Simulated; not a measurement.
Cubic perovskite BaSnO3, treated with r²SCAN (plane waves, PAW).

Settings: plane-wave cutoff 600 eV, 6×6×6 k mesh, scalar-relativistic PAW data made under PBE.

Computed at the level's own relaxed cell.

Elastic tensor (GPa, Voigt notation, ions relaxed):

```
  291.9    91.4    91.4     0.0     0.0     0.0
   91.4   291.9    91.4     0.0     0.0     0.0
   91.4    91.4   291.9     0.0     0.0     0.0
    0.0     0.0     0.0   104.1     0.0     0.0
    0.0     0.0     0.0     0.0   104.1     0.0
    0.0     0.0     0.0     0.0     0.0   104.1
```

Worked from these constants: the tetragonal shear constant is C′ = (C11 − C12)/2 = 100.2 GPa against C44 = 104.1 GPa, so the tetragonal shear is the softer. The Zener ratio C44/C′ is 1.04 (1 for an isotropic solid), and the Cauchy pressure C12 − C44 is -12.7 GPa. With C11 + 2C12 = 474.7 GPa all three Born conditions hold; they don't test modes at the zone boundary.

Note: the relaxation could not lower the start's symmetry, so the cell can be a saddle point above a distorted one.

The computed numbers hold no vibrational or temperature effects.
